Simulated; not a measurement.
A run for the program: R-B3LYP/def2-TZVPP on CH4 (SMILES C).

Input:
```yaml
crystal:
  periodic: [false, false, false]
  atoms:
    - {symbol: C, position_ang: [0.00000000, 0.00000000, 0.00000000]}
    - {symbol: H, position_ang: [-0.71002263, -0.27341369, -0.77939259]}
    - {symbol: H, position_ang: [0.12630460, 1.08176828, 0.01282702]}
    - {symbol: H, position_ang: [-0.37572555, -0.33314761, 0.96653142]}
    - {symbol: H, position_ang: [0.95944358, -0.47520698, -0.19996584]}
basis:
  gaussian:
    orbitals: def2-TZVPP
hamiltonian:
  xc: {name: B3LYP}
accuracy: high
relax: {f_tol: 0.0005, max_steps: 60}
scf: {lower_state_search: off}
output: {forces: true}
```

It printed:

```
WARN dft: RAYON_NUM_THREADS=1 ignored (pool sized by the plan → 1); use --threads N
Functional definition: B3LYP
these checks for a lower state are left out or cut short: stability, starts, cluster_reference, orbital_swaps, neighbouring_geometries, increment
integrals: 0.09 GiB planned
1615 factors; integrals over basis functions are off by at most 1.8e-9 eV
mean field: 0.25 GiB planned
mean field evaluation 1: about -1097.5517 eV, gradient 5.0e1 eV
mean field evaluation 2: about -1095.4405 eV, gradient 5.4e1 eV
mean field evaluation 4: about -1103.1272 eV, gradient 6.3e-2 eV
mean field evaluation 8: about -1103.1256 eV, gradient 5.8e-4 eV
mean field evaluation 16: about -1103.1256 eV, gradient 4.5e-8 eV
mean field -1103.12556159 eV, -40.5391166630 hartree, gradient 4.5e-8 eV, S^2 0.000000; 0 other end points of the search recorded, 0 dependent functions left out
the calculation of the forces begins
reference -1103.12559270 eV, -40.5391178064 hartree; 5, 5 occupied and 82, 82 virtual orbitals, 1615 factors
relax step   1: F+E_penalty+E_count = -1103.12556159 eV  Δ(F+E_penalty+E_count) = +0.000e0 eV  max|allowed force component| = 2.655e-2 eV/Å  Δτ_max = 0.0000 Å  (14 SCF iters, accepted)
these checks for a lower state are left out or cut short: stability, starts, cluster_reference, orbital_swaps, neighbouring_geometries, increment
integrals: 0.09 GiB planned
1615 factors; integrals over basis functions are off by at most 1.8e-9 eV
mean field: 0.25 GiB planned
mean field -1103.12560046 eV, -40.5391180914 hartree, gradient 4.4e-9 eV, S^2 0.000000; 0 other end points of the search recorded, 0 dependent functions left out
the calculation of the forces begins
reference -1103.12563156 eV, -40.5391192345 hartree; 5, 5 occupied and 82, 82 virtual orbitals, 1615 factors
relax step   2: F+E_penalty+E_count = -1103.12560046 eV  Δ(F+E_penalty+E_count) = -3.887e-5 eV  max|allowed force component| = 7.328e-3 eV/Å  Δτ_max = 0.0006 Å  (13 SCF iters, accepted)
these checks for a lower state are left out or cut short: stability, starts, cluster_reference, orbital_swaps, neighbouring_geometries, increment
integrals: 0.09 GiB planned
1615 factors; integrals over basis functions are off by at most 1.8e-9 eV
mean field: 0.25 GiB planned
mean field -1103.12560365 eV, -40.5391182089 hartree, gradient 8.1e-9 eV, S^2 0.000000; 0 other end points of the search recorded, 0 dependent functions left out
the calculation of the forces begins
reference -1103.12563476 eV, -40.5391193519 hartree; 5, 5 occupied and 82, 82 virtual orbitals, 1615 factors
relax step   3: F+E_penalty+E_count = -1103.12560365 eV  Δ(F+E_penalty+E_count) = -3.198e-6 eV  max|allowed force component| = 9.433e-6 eV/Å  Δτ_max = 0.0002 Å  (12 SCF iters, accepted)
Total energy: -1103.12563476 eV, -40.5391193519 hartree
Atom 0 at     0.000000    -0.000000     0.000000 Å, force     0.000000    -0.000000     0.000000 eV/Å
Atom 1 at    -0.709510    -0.273216    -0.778830 Å, force    -0.000006    -0.000002    -0.000007 eV/Å
Atom 2 at     0.126213     1.080987     0.012818 Å, force     0.000001     0.000009     0.000000 eV/Å
Atom 3 at    -0.375454    -0.332907     0.965833 Å, force    -0.000003    -0.000003     0.000008 eV/Å
Atom 4 at     0.958751    -0.474864    -0.199821 Å, force     0.000008    -0.000004    -0.000002 eV/Å
Dipole moment:     0.000000    -0.000000     0.000000 e Å
Checks for a lower state left out: stability, starts, cluster_reference, orbital_swaps, neighbouring_geometries, increment
```

The calculation finished and met its thresholds.

Cost: around 8 core-seconds (rough).
